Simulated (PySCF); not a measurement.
Gas-phase reaction: C4H8 (1-butene) + 4 H2 → 4 CH4

Computed with PySCF (xtb for GFN2) and rigid-rotor harmonic-oscillator thermochemistry at 1 bar. 'Table' is the NASA 1993 thermochemical table (part measured, part estimated). † marks an energy on the PBE0/def2-TZVP geometry and frequencies; other levels use their own. MP2 freezes the core. 6-31G* has spherical d functions here. All species are closed-shell singlets. B3LYP is the form with VWN-RPA correlation. MP2 isn't extrapolated to the basis-set limit.

```json
[
 {"level": "table", "ΔH°(298 K), kJ": "-297.9"},
 {"level": "B3LYP/6-31G*", "ΔH°(298 K), kJ": "(withheld)"},
 {"level": "B3LYP/def2-TZVP†", "ΔH°(298 K), kJ": "-316.9"},
 {"level": "BLYP/def2-TZVP†", "ΔH°(298 K), kJ": "-299.7"},
 {"level": "GFN2-xTB", "ΔH°(298 K), kJ": "-344.0"},
 {"level": "MP2/def2-SVP†", "ΔH°(298 K), kJ": "(withheld)"},
 {"level": "MP2/def2-TZVPP†", "ΔH°(298 K), kJ": "(withheld)"},
 {"level": "PBE/def2-TZVP†", "ΔH°(298 K), kJ": "(withheld)"},
 {"level": "r2SCAN/def2-TZVP†", "ΔH°(298 K), kJ": "-307.6"},
 {"level": "ωB97M-V/def2-TZVP†", "ΔH°(298 K), kJ": "-304.4"}
]
```

Task: Fill in the missing entries.

Result: 
- B3LYP/6-31G*, ΔH°(298 K), kJ: -326.4
- MP2/def2-SVP†, ΔH°(298 K), kJ: -311.5
- MP2/def2-TZVPP†, ΔH°(298 K), kJ: -299.1
- PBE/def2-TZVP†, ΔH°(298 K), kJ: -304.6
